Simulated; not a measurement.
Nudged elastic band run: BFH$_{4}$

Input:

```yaml
crystal:
  periodic: [false, false, false]
  atoms:
    - { symbol: B, position_ang: [-0.008724, 0.422562, 0.038416] }
    - { symbol: F, position_ang: [-0.02092, 0.928796, 1.262497] }
    - { symbol: H, position_ang: [1.063077, 0.252624, -0.486453] }
    - { symbol: H, position_ang: [-1.070923, 0.185869, -0.480078] }
    - { symbol: H, position_ang: [0.075307, -2.294976, 0.610277] }
    - { symbol: H, position_ang: [0.073583, -2.020775, 1.319541] }
basis:
  gaussian: { orbitals: def2-SVPD }
hamiltonian:
  xc: pbe0
  dispersion: d4
neb:
  order_check: false
  images: 7
  f_tol: 0.03
  max_iterations: 60
  initial_path: linear
  final_atoms:
    - { symbol: B, position_ang: [0.01458552, -0.36246066, -0.29584138] }
    - { symbol: F, position_ang: [0.01348616, -0.067325, 1.7122306] }
    - { symbol: H, position_ang: [1.03791185, 0.23345588, -0.51296218] }
    - { symbol: H, position_ang: [-1.04616792, 0.16762435, -0.50397491] }
    - { symbol: H, position_ang: [0.05318398, -1.5675148, -0.18185695] }
    - { symbol: H, position_ang: [0.03840041, -0.92967977, 2.04660482] }
```

Command:

```bash
$ dft run input.yaml --threads 1 --pin off --max-ram 2048MiB --backend cpu --events-out ev --progress --plain --runs-dir out
```

Output, in part (warnings, iteration lines, the closing report on the highest movable image, with atoms numbered from 0):

```
NEB end point (image 0): max|allowed force component| = 8.908e-3 eV/Å (the criterion of neb.relax_end_points is 1.000e-2)
NEB end point (image 8): max|allowed force component| = 5.370e-3 eV/Å (the criterion of neb.relax_end_points is 1.000e-2)
NEB iter   1: max|band force component| = 5.497e0 eV/Å  barrier→ = 4.9904 eV  barrier← = 3.9572 eV  Δτ_max = 0.2000 Å  (208 SCF iters)
NEB iter   2: max|band force component| = 4.411e0 eV/Å  barrier→ = 3.1300 eV  barrier← = 2.0968 eV  Δτ_max = 0.2000 Å  (221 SCF iters)
NEB iter   3: max|band force component| = 4.377e0 eV/Å  barrier→ = 1.8876 eV  barrier← = 0.8544 eV  Δτ_max = 0.1018 Å  (212 SCF iters)
NEB iter   4: max|band force component| = 1.670e0 eV/Å  barrier→ = 1.6147 eV  barrier← = 0.5815 eV  Δτ_max = 0.2000 Å  (186 SCF iters)
NEB iter   5: max|band force component| = 6.159e-1 eV/Å  barrier→ = 1.4348 eV  barrier← = 0.4015 eV  Δτ_max = 0.0855 Å  (211 SCF iters)
NEB iter   6: max|band force component| = 6.533e-1 eV/Å  barrier→ = 1.4277 eV  barrier← = 0.3944 eV  CI = image 5  Δτ_max = 0.0446 Å  (187 SCF iters)
NEB iter   7: max|band force component| = 3.687e-1 eV/Å  barrier→ = 1.4460 eV  barrier← = 0.4127 eV  CI = image 5  Δτ_max = 0.0240 Å  (186 SCF iters)
NEB iter   8: max|band force component| = 1.974e-1 eV/Å  barrier→ = 1.4466 eV  barrier← = 0.4133 eV  CI = image 5  Δτ_max = 0.0075 Å  (188 SCF iters)
NEB iter   9: max|band force component| = 5.689e-2 eV/Å  barrier→ = 1.4462 eV  barrier← = 0.4129 eV  CI = image 5  Δτ_max = 0.0032 Å  (184 SCF iters)
NEB iter  10: max|band force component| = 1.188e-2 eV/Å  barrier→ = 1.4461 eV  barrier← = 0.4129 eV  CI = image 5  Δτ_max = 0.0000 Å  (295 SCF iters)
Total energy: -3450.62884321 eV, -126.8082710676 hartree
Atom 0 at     0.013240    -0.299054    -0.011022 Å, force    -0.000101    -0.001334    -0.000712 eV/Å
Atom 1 at     0.002691     0.254943     1.537890 Å, force     0.000026    -0.000606     0.001120 eV/Å
Atom 2 at     1.060709    -0.016890    -0.522226 Å, force     0.000372     0.000660     0.000004 eV/Å
Atom 3 at    -1.053727    -0.081591    -0.513449 Å, force    -0.000356     0.000672    -0.000059 eV/Å
Atom 4 at     0.052545    -1.520418     0.458464 Å, force     0.000039    -0.000674     0.001582 eV/Å
Atom 5 at     0.035943    -0.862891     1.314543 Å, force     0.000020     0.001281    -0.001936 eV/Å
Dipole moment:     0.008540    -0.270785     0.061945 e Å
```

The run converged. Another band between the same ends (7 images) ends at a top of the same energy, where a vibrational analysis finds 1 clearly imaginary mode. The orbitals stay closed-shell, which can raise the energy where a bond breaks towards radicals; this wasn't checked here.

Final band (atoms are numbered from 1 in the order of the input):

```tsv
image	path coordinate (Å)	energy (kcal/mol)	B1–F2 (Å)	H5–H6 (Å)	B1–H5 (Å)
0	0.00	0.0	1.32	0.76	2.78
1	0.39	0.2	1.33	0.76	2.42
2	0.77	1.4	1.33	0.76	2.07
3	1.16	5.4	1.36	0.77	1.74
4	1.55	18.6	1.45	0.83	1.47
5	1.93	33.3	1.65	1.08	1.31
6	2.28	27.7	1.87	1.44	1.24
7	2.63	24.6	1.98	1.86	1.22
8	2.98	23.8	2.03	2.32	1.21
```

The run took 100 s on 1 thread of Arm Neoverse V1 (shared host), peak memory 0.11 GiB.
